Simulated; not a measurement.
# C6H10 (SMILES C#CC(C)(C)C) at 5 levels

Wanted: a comparison of 5 runs (HF/STO-3G, B3LYP/6-31G*, SVWN5/6-31G*, revPBE/6-31G*, CCSD/6-31G*) of C6H10. 

The calculation is run with an electronic-structure code.

25 further runs of the same task are left out: 2 that didn't finish, 23 set aside as unsound or not needed. Runs told in other sessions of the task aren't counted.

**1. The structure to begin with**

The species is C6H10 (16 atoms), meant as a singlet with charge 0. SMILES: `C#CC(C)(C)C`. The C2–C3 distance was set to 2.634 Å, away from the relaxed value. At this shape a bond of the SMILES string is far longer than usual.

Bond lengths: C1–C2 1.201 Å, C3–C4 1.532 Å, C3–C5 1.532 Å, C3–C6 1.532 Å, C1–H7 1.064 Å, C4–H8 1.093 Å, C4–H9 1.092 Å, C4–H10 1.092 Å, C5–H11 1.092 Å, C5–H12 1.093 Å, C5–H13 1.092 Å, C6–H14 1.092 Å, C6–H15 1.093 Å, C6–H16 1.092 Å. Some angles: C4–C3–C5 109.8°, C4–C3–C6 109.8°, C5–C3–C6 109.8°, C2–C1–H7 180.0°, C3–C4–H8 109.8°, C3–C4–H9 110.9°, C3–C4–H10 110.9°, C3–C5–H11 110.9°, C3–C5–H12 109.8°, C3–C5–H13 110.9°. A long bond or contact: C2–C3 2.634 Å.

**2. A single-point energy at HF/STO-3G (run 1)**

run.yaml reads:

```yaml
crystal:
  periodic: [false, false, false]
  atoms:
    - {symbol: C, position_ang: [0.572892, 2.320247, -2.946570]}
    - {symbol: C, position_ang: [0.391162, 1.585207, -2.014200]}
    - {symbol: C, position_ang: [-0.006300, -0.025180, 0.031540]}
    - {symbol: C, position_ang: [0.665170, 0.566760, 1.274710]}
    - {symbol: C, position_ang: [0.600540, -1.396310, -0.282170]}
    - {symbol: C, position_ang: [-1.512090, -0.168100, 0.274130]}
    - {symbol: H, position_ang: [0.733912, 2.971457, -3.772500]}
    - {symbol: H, position_ang: [0.506810, -0.093780, 2.131360]}
    - {symbol: H, position_ang: [0.248720, 1.547370, 1.512350]}
    - {symbol: H, position_ang: [1.739640, 0.680710, 1.119720]}
    - {symbol: H, position_ang: [0.137440, -1.833360, -1.168750]}
    - {symbol: H, position_ang: [0.441530, -2.073540, 0.561230]}
    - {symbol: H, position_ang: [1.673960, -1.314840, -0.462780]}
    - {symbol: H, position_ang: [-2.009940, -0.584870, -0.603340]}
    - {symbol: H, position_ang: [-1.689060, -0.834960, 1.122200]}
    - {symbol: H, position_ang: [-1.964410, 0.800390, 0.495360]}
basis:
  gaussian:
    orbitals: STO-3G
hamiltonian:
  xc: hf
accuracy: high
output:
  orbitals: {seedname: orbitals}
```

On the command line:

```bash
dft run run.yaml --threads 1 --pin off --max-ram 3480MiB --events-out events.jsonl --progress --plain --runs-dir runs
```

What it wrote:

```text
Warning: RAYON_NUM_THREADS=1 ignored (pool sized by the plan → 1); use --threads N
Functional definition: HF
  name "HF"
  exchange = exact_x
  correlation = 0
865 factors; integrals over basis functions are off by at most 4.0e-9 eV
mean field evaluation 1: about -6252.7092 eV, gradient 2.6e1 eV
mean field evaluation 2: about -6252.9399 eV, gradient 2.6e1 eV
mean field evaluation 4: about -6256.6747 eV, gradient 4.6e0 eV
mean field evaluation 8: about -6256.7514 eV, gradient 3.1e-1 eV
mean field -6256.75179807 eV, -229.9313876002 hartree, gradient 2.0e-8 eV, S^2 0.000000; 0 other end points of the search recorded, 0 dependent functions left out
reference -6256.75179807 eV, -229.9313876002 hartree; 23, 23 occupied and 17, 17 virtual orbitals, 865 factors
Total energy: -6256.75179807 eV, -229.9313876002 hartree
```

Run time: 0.42 s. Hardware: 1 thread of Intel Xeon 6975P-C (Granite Rapids), shared host.

**3. The energy at B3LYP/6-31G(d) (spherical functions) (run 2)**

molecule.yaml reads:

```yaml
crystal:
  periodic: [false, false, false]
  atoms:
    - {symbol: C, position_ang: [0.572892, 2.320247, -2.946570]}
    - {symbol: C, position_ang: [0.391162, 1.585207, -2.014200]}
    - {symbol: C, position_ang: [-0.006300, -0.025180, 0.031540]}
    - {symbol: C, position_ang: [0.665170, 0.566760, 1.274710]}
    - {symbol: C, position_ang: [0.600540, -1.396310, -0.282170]}
    - {symbol: C, position_ang: [-1.512090, -0.168100, 0.274130]}
    - {symbol: H, position_ang: [0.733912, 2.971457, -3.772500]}
    - {symbol: H, position_ang: [0.506810, -0.093780, 2.131360]}
    - {symbol: H, position_ang: [0.248720, 1.547370, 1.512350]}
    - {symbol: H, position_ang: [1.739640, 0.680710, 1.119720]}
    - {symbol: H, position_ang: [0.137440, -1.833360, -1.168750]}
    - {symbol: H, position_ang: [0.441530, -2.073540, 0.561230]}
    - {symbol: H, position_ang: [1.673960, -1.314840, -0.462780]}
    - {symbol: H, position_ang: [-2.009940, -0.584870, -0.603340]}
    - {symbol: H, position_ang: [-1.689060, -0.834960, 1.122200]}
    - {symbol: H, position_ang: [-1.964410, 0.800390, 0.495360]}
basis:
  gaussian:
    orbitals: 6-31G_st_-spherical.json
output:
  orbitals: {seedname: orbitals}
accuracy: high
hamiltonian:
  xc: {name: B3LYP}
```

The basis set 6-31G* is read from a file made from the Basis Set Exchange's data (not shown).

On the command line:

```bash
dft run molecule.yaml --threads 1 --pin off --max-ram 3480MiB --events-out events.jsonl --progress --plain --runs-dir runs
```

What it wrote:

```text
Warning: RAYON_NUM_THREADS=1 ignored (pool sized by the plan → 1); use --threads N
Functional definition: B3LYP
  name "B3LYP"
  parameter a0 = 0.2
  parameter ax = 0.72
  parameter ac = 0.81
  exchange = (1 - a0 - ax)*slater_x + ax*b88_x + a0*exact_x
  correlation = (1 - ac)*vwn_rpa_c + ac*lyp_c
2600 factors; integrals over basis functions are off by at most 1.9e-8 eV
mean field evaluation 1: about -6367.4473 eV, gradient 6.6e1 eV
mean field evaluation 2: about -6353.5447 eV, gradient 9.0e1 eV
mean field evaluation 4: about -6378.8409 eV, gradient 9.1e0 eV
mean field evaluation 8: about -6379.3677 eV, gradient 1.1e0 eV
mean field evaluation 16: about -6379.3713 eV, gradient 3.9e-4 eV
mean field -6379.37127724 eV, -234.4375703454 hartree, gradient 2.5e-8 eV, S^2 0.000000; 0 other end points of the search recorded, 0 dependent functions left out
reference -6379.37132004 eV, -234.4375719184 hartree; 23, 23 occupied and 81, 81 virtual orbitals, 2600 factors
Total energy: -6379.37132004 eV, -234.4375719184 hartree
```

Wall time 6.9 s (1 thread of Intel Xeon 6975P-C (Granite Rapids), shared host); peak memory 0.43 GiB.

Runs 3 to 4 aren't shown in full; the table further down has their settings and results.

**4. A single-point energy at CCSD/6-31G(d) (spherical functions) (run 5)**

molecule.yaml reads:

```yaml
basis:
  gaussian:
    orbitals: 6-31G_st_-spherical.json
crystal:
  periodic: [false, false, false]
  atoms:
    - symbol: C
      position_ang: [0.572892, 2.320247, -2.946570]
    - symbol: C
      position_ang: [0.391162, 1.585207, -2.014200]
    - symbol: C
      position_ang: [-0.006300, -0.025180, 0.031540]
    - symbol: C
      position_ang: [0.665170, 0.566760, 1.274710]
    - symbol: C
      position_ang: [0.600540, -1.396310, -0.282170]
    - symbol: C
      position_ang: [-1.512090, -0.168100, 0.274130]
    - symbol: H
      position_ang: [0.733912, 2.971457, -3.772500]
    - symbol: H
      position_ang: [0.506810, -0.093780, 2.131360]
    - symbol: H
      position_ang: [0.248720, 1.547370, 1.512350]
    - symbol: H
      position_ang: [1.739640, 0.680710, 1.119720]
    - symbol: H
      position_ang: [0.137440, -1.833360, -1.168750]
    - symbol: H
      position_ang: [0.441530, -2.073540, 0.561230]
    - symbol: H
      position_ang: [1.673960, -1.314840, -0.462780]
    - symbol: H
      position_ang: [-2.009940, -0.584870, -0.603340]
    - symbol: H
      position_ang: [-1.689060, -0.834960, 1.122200]
    - symbol: H
      position_ang: [-1.964410, 0.800390, 0.495360]
correlation:
  method: ccsd
  frozen_orbitals: {C: 1, H: 0}
accuracy: high
scf:
  omitted_lower_state_checks: [cluster_reference, increment]
```

The basis set 6-31G* is read from a file made from the Basis Set Exchange's data (not shown).

On the command line:

```bash
dft run molecule.yaml --threads 1 --pin off --max-ram 3480MiB --events-out events.jsonl --progress --plain --runs-dir runs
```

What it wrote, shortened:

```text
Warning: RAYON_NUM_THREADS=1 ignored (pool sized by the plan → 1); use --threads N
[... 2 set-up lines as earlier in the session ...]
[...]
2600 factors; integrals over basis functions are off by at most 1.9e-8 eV
[...]
mean field -6334.58978787 eV, -232.7918809650 hartree, gradient 7.4e-8 eV, S^2 0.000000; 0 other end points of the search recorded, 0 dependent functions left out; unrestricted orbitals would lower it
6 core orbitals not correlated: weight in the atoms' cores, before any rotation towards them, 1.000 or more for the frozen orbitals, at most 0.000 for the correlated occupied ones
reference -6334.58978787 eV, -232.7918809650 hartree; 17, 17 occupied and 81, 81 virtual orbitals, 2600 factors
second order -21.00025278 eV of doubles, -0.00000000 eV of singles
cycle   1  -21.81138889 eV  change   -8.1e-1 eV  update   1.6e-1
[...]
cycle  25  -22.95137592 eV  change  -7.4e-10 eV  update   2.0e-9
Total energy: -6357.54116379 eV, -233.6353284731 hartree
Checks for a lower state left out: cluster_reference, increment
```

It took 31 s on 1 thread of Intel Xeon 6975P-C (Granite Rapids), shared host; peak memory 0.95 GiB.

**5. All runs side by side**

```tsv
run	level	frozen core orbitals	energy (Eh)	HOMO energy (eV)	LUMO energy (eV)	HOMO–LUMO gap (eV)	wall time
1	HF/STO-3G	–	-229.931388	-6.99	2.96	9.95	0.42 s
2	B3LYP/6-31G* (spherical functions)	–	-234.437572	-6.23	-2.89	3.33	6.9 s
3	SVWN5/6-31G* (spherical functions)	–	-232.186339	-5.50	-3.62	1.88	3.9 s
4	revPBE/6-31G* (spherical functions)	–	-234.368234	-5.29	-3.51	1.78	6 s
5	CCSD/6-31G* (spherical functions)	6	-233.635328	–	–	–	31 s
```

**6. Outcome**

| quantity | value |
| --- | --- |
| run 5: total energy | -233.63533 Eh |
| run 5: correlation energy (6 core orbitals frozen) | -843.4 mEh |
| run 5: T1 diagnostic | 0.029 |

**Reading.** Over runs 1, 2, 3, 4 the HOMO–LUMO gap runs from 1.78 eV (revPBE/6-31G*) to 9.95 eV (HF/STO-3G). The two ends differ in method and basis. Totals of different functionals can't be ranked against each other. In run 5 the log says that unrestricted orbitals would lower the reference, so the values rest on an unstable closed-shell determinant (other closed-shell runs at this shape may share the fault). In run 1 the basis is minimal, so the values are rough. In all runs a closed-shell determinant meets a far-stretched bond; if it breaks into open shells, such a determinant describes it badly, and no broken-symmetry solution was shown. All runs together took 48 s, the longest 31 s.
